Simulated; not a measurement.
Input:

Input:
```yaml
crystal:
  periodic: [false, false, false]
  atoms:
    - {symbol: N, position_ang: [-0.76496699, 0.08653694, 0.36885710]}
    - {symbol: C, position_ang: [0.70599870, 0.06413783, 0.17467506]}
    - {symbol: O, position_ang: [1.24784967, -0.84130444, -0.58927274]}
    - {symbol: H, position_ang: [-1.04906404, -0.89381718, 0.38138003]}
    - {symbol: H, position_ang: [-1.24001774, 0.48652879, -0.45916300]}
    - {symbol: H, position_ang: [1.06042997, 1.12370983, 0.08760016]}
basis:
  gaussian:
    orbitals: def2-TZVP
hamiltonian:
  xc: b3lyp
  dispersion: d3bj
total_charge: -1
magnetization: {spin_polarized: true, initial_magnetization: 1}
relax: {f_tol: 0.002, max_steps: 150}
```

Problem. Which total energy does the run end on?

Solution. -169.91311 Eh (B3LYP-D3(BJ)/def2-TZVP). The basis has 111 functions.
